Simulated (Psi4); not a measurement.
# PHF2 (difluorophosphine) at SCAN/3-21G (sweep point 2)

What is the vertical ionisation energy of PHF2 (difluorophosphine) at SCAN/3-21G (sweep point 2)? 

The calculation is run with Psi4 1.11.

### Step 1. The molecule

PHF2 has 4 atoms, charge 0, and is taken as a singlet. As SMILES, `FPF`. The shape is that of a GFN2-xTB optimisation.

Bond lengths: F1–P2 1.617 Å, P2–F3 1.617 Å, P2–H4 1.418 Å. Angles: F1–P2–F3 94.7°, F1–P2–H4 92.6°, F3–P2–H4 92.6°.

### Step 2. A single-point energy at SCAN/3-21G (sweep point 2)

calc.py reads:

```python
import psi4

psi4.set_memory(1600000000)
psi4.set_num_threads(1)
psi4.core.set_output_file('f2hp.out', False)

m = psi4.geometry("""
F      2.26899416     1.14116781    -0.46118766
P     -0.03930630    -0.81828921    -0.86927402
F     -2.22451000     1.25757494    -0.36970602
H     -0.00517785    -1.58045355     1.70016770
units au
symmetry c1
""")

psi4.set_options({
    'puream': True,
    'scf_type': 'pk',
    'dft_radial_points': 99,
    'dft_spherical_points': 590,
})

E = psi4.energy('scan/3-21G')
print(f'total energy {E:.8f} hartree = {E * 27.211386:.5f} eV')
```

Launch:

```sh
$ python calc.py
```

f2hp.out:

```text
[...]
  Running in c1 symmetry.
[...]
  Nuclear repulsion =  116.320293543093484
[...]
  Multiplicity = 1
[...]
  Nalpha       = 17
  Nbeta        = 17
[...]
    Number of basis functions: 33
[...]
   @RKS iter   1:  -538.70828639810179   -2.29244e-01   1.22211e-02 ADIIS/DIIS
[...]
   @RKS iter   9:  -538.75514434944512   -4.10637e-10   2.51635e-08 DIIS
[...]
    Orbital Energies [Eh]
    ---------------------
    Doubly Occupied:
       1A    -76.327301     2A    -24.360010     3A    -24.358891
       4A     -6.537688     5A     -4.694367     6A     -4.691849
       7A     -4.684105     8A     -1.178218     9A     -1.138389
      10A     -0.612215    11A     -0.458132    12A     -0.448622
      13A     -0.407461    14A     -0.347013    15A     -0.344457
      16A     -0.340229    17A     -0.250289
[...]
  @RKS Final Energy:  -538.75514434944512
   => Energetics <=
    Nuclear Repulsion Energy =            116.3202935430934843
    One-Electron Energy =                -979.3417320458023596
    Two-Electron Energy =                 368.7840079032007452
    DFT Exchange-Correlation Energy =     -44.5177137499370232
    Empirical Dispersion Energy =           0.0000000000000000
    VV10 Nonlocal Energy =                  0.0000000000000000
    Total Energy =                       -538.7551443494451178
[...]
 Multipole Moments:
 ------------------------------------------------------------------------------------
     Multipole            Electronic (a.u.)      Nuclear  (a.u.)        Total (a.u.)
 ------------------------------------------------------------------------------------
 L = 1.  Multiply by 2.5417464519 to convert [e a0] to [Debye]
 Dipole X            :         -0.0059006           -0.0109748           -0.0168753
 Dipole Y            :          0.6495161           -1.3196850           -0.6701688
 Dipole Z            :         -1.0685269            1.1019271            0.0334002
 Magnitude           :                                                    0.6712128
[...]
```

Standard output:

```text
total energy -538.75514435 hartree = -14660.27419 eV
```

It took 6.3 s on 1 thread of Intel Xeon Platinum 8488C (Sapphire Rapids), shared host; peak memory 0.64 GiB.

### Step 3. The doublet cation at the same level

calc.py reads:

```python
import psi4

psi4.set_memory(1600000000)
psi4.set_num_threads(1)
psi4.core.set_output_file('output.dat', False)

m = psi4.geometry("""
1 2
F      2.26899416     1.14116781    -0.46118766
P     -0.03930630    -0.81828921    -0.86927402
F     -2.22451000     1.25757494    -0.36970602
H     -0.00517785    -1.58045355     1.70016770
units bohr
symmetry c1
""")

options = {'basis': '3-21G', 'reference': 'uks', 'puream': True, 'scf_type': 'pk', 'dft_radial_points': 99, 'dft_spherical_points': 590, 'maxiter': 150}
psi4.set_options(options)

e = psi4.energy('scan', molecule=m)
print('E =', round(e, 9))
for k, v in sorted(psi4.core.scalar_variables().items()):
    print(f'{k:45s} {v:18.10f}')
```

Launch:

```sh
$ python calc.py
```

output.dat:

```text
[...]
  Running in c1 symmetry.
[...]
  Nuclear repulsion =  116.320293543093484
[...]
  Multiplicity = 2
[...]
  Nalpha       = 17
  Nbeta        = 16
[...]
    Number of basis functions: 33
[...]
   @UKS iter   1:  -538.31055570067952    1.68487e-01   1.00298e-02 ADIIS/DIIS
[...]
   @UKS iter  10:  -538.35917416960979   -1.61788e-09   2.71558e-07 DIIS
[...]
   @S^2 Observed:                7.529179281E-01
[...]
    Orbital Energies [Eh]
    ---------------------
    Alpha Occupied:
       1A    -76.689275     2A    -24.703360     3A    -24.702237
       4A     -6.895914     5A     -5.051876     6A     -5.049321
       7A     -5.048749     8A     -1.504605     9A     -1.464316
      10A     -0.939984    11A     -0.783560    12A     -0.764380
      13A     -0.732229    14A     -0.674090    15A     -0.660033
      16A     -0.652683    17A     -0.595004
    Alpha Virtual:
      18A     -0.340460    19A     -0.319458    20A     -0.192132
      21A      0.114141    22A      0.155114    23A      0.164694
      24A      0.174461    25A      0.657884    26A      1.450593
[...]
  @UKS Final Energy:  -538.35917416960979
   => Energetics <=
    Nuclear Repulsion Energy =            116.3202935430934843
    One-Electron Energy =                -968.1610364197690615
    Two-Electron Energy =                 357.5449331615463393
    DFT Exchange-Correlation Energy =     -44.0633644544805776
    Empirical Dispersion Energy =           0.0000000000000000
    VV10 Nonlocal Energy =                  0.0000000000000000
    Total Energy =                       -538.3591741696097870
[...]
 Multipole Moments:
 ------------------------------------------------------------------------------------
     Multipole            Electronic (a.u.)      Nuclear  (a.u.)        Total (a.u.)
 ------------------------------------------------------------------------------------
 L = 1.  Multiply by 2.5417464519 to convert [e a0] to [Debye]
 Dipole X            :         -0.0265960           -0.0109748           -0.0375707
 Dipole Y            :         -0.1920827           -1.3196850           -1.5117676
 Dipole Z            :         -1.0310882            1.1019271            0.0708389
 Magnitude           :                                                    1.5138927
[...]
```

Standard output:

```text
E = -538.35917417
CURRENT ENERGY                                   -538.3591741696
CURRENT REFERENCE ENERGY                         -538.3591741696
DD SOLVATION ENERGY                                 0.0000000000
DFT FUNCTIONAL TOTAL ENERGY                      -538.3591741696
DFT TOTAL ENERGY                                 -538.3591741696
DFT VV10 ENERGY                                     0.0000000000
DFT XC ENERGY                                     -44.0633644545
GRID ELECTRONS ALPHA                               17.0000018345
GRID ELECTRONS BETA                                16.0000016199
GRID ELECTRONS TOTAL                               33.0000034544
NUCLEAR REPULSION ENERGY                          116.3202935431
ONE-ELECTRON ENERGY                              -968.1610364198
PCM POLARIZATION ENERGY                             0.0000000000
PE ENERGY                                           0.0000000000
SCF ITERATION ENERGY                             -538.3591741696
SCF ITERATIONS                                     10.0000000000
SCF TOTAL ENERGY                                 -538.3591741696
TWO-ELECTRON ENERGY                               357.5449331615
XC GRID RADIAL POINTS                              99.0000000000
XC GRID SPHERICAL POINTS                          590.0000000000
XC GRID TOTAL POINTS                           223469.0000000000
```

It took 8.7 s on 1 thread of Intel Xeon Platinum 8488C (Sapphire Rapids), shared host; peak memory 0.64 GiB.

### Step 4. Summary of results

Level: SCAN/3-21G (sweep point 2).

| quantity | value |
| --- | --- |
| singlet PHF2: total energy | -538.75514 Eh |
| singlet PHF2: dipole moment | 1.71 D |
| singlet PHF2: HOMO energy | -6.81 eV |
| singlet PHF2: LUMO energy | -0.83 eV |
| singlet PHF2: HOMO–LUMO gap | 5.98 eV |
| doublet cation: total energy | -538.35917 Eh |
| doublet cation: HOMO energy (highest over α and β) | -16.19 eV |
| doublet cation: LUMO energy (lowest over α and β) | -14.69 eV |
| doublet cation: ⟨S²⟩ | 0.753 |
| vertical ionisation energy (to the doublet cation) | 10.775 eV |

Removing an electron at fixed nuclei costs 10.77 eV (248 kcal/mol). −ε(HOMO) before ionisation, 6.81 eV, is 3.96 eV below this ionisation energy.
